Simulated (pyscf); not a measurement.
`[Cl][GaH2]` + `[H]` [doublet] → `[ClH]` + `[GaH2]` [doublet] (atom transfer; doublet surface; Cl–Ga broken, Cl–H formed). Optimised with ωB97X-D3(BJ)/def2-SVP in PySCF. Correlated levels are frozen-core, on RHF or UHF. ΔMP2 is the change of the MP2 total energy from the triple- to the quadruple-zeta basis. Rate constants from transition-state theory, CCSD(T)/def2-TZVPP + ΔMP2(QZVPP) energies (ideal gas, 1 atm, RRHO with modes under 100 cm⁻¹ raised to 100, one conformer, R ln 2 for rigid chiral ones; no tunnelling), k in cm³ molecule⁻¹ s⁻¹.

```csv
T (K),1000/T,log10 k
298,3.354,-23.02
600,1.667,-16.48
900,1.111,-14.21
1200,0.833,?
```

**Question.** Fit an Arrhenius line to the three values, give the activation energy, and predict k at 1200 K.

**Answer.** Least squares gives log10 k = -9.90 − 3.92 × 1000/T, so Ea = 3.92 × ln 10 × 1.987 = 17.9 kcal/mol, against an electronic barrier of 16.6. At 1200 K the line gives -13.17; the computed value is -13.04 (ΔG‡ = 42.0 kcal/mol), a factor 1.3 over the line, since the plot is curved. On the product side the descent ends in a complex, 6.4 kcal/mol under the separated species and 17.4 kcal/mol under the saddle at ωB97X-D3(BJ)/def2-TZVP. At ωB97X-D3(BJ) the barrier from the zero used here is 19.1 kcal/mol. One saddle was located; it need not be the lowest between these sides. The angle at the transferred Cl is 139°. The CCSD(T) − MP2 part came from the unnamed code, without density fitting, on the same reference. The frozen core leaves the outer d or s,p core shells of the metals and heavy elements correlated in the MP2 and CC values, and def2-TZVPP describes them poorly, which can shift differences by a few kcal/mol. Elements up to Kr have no core potential and no relativistic terms here.
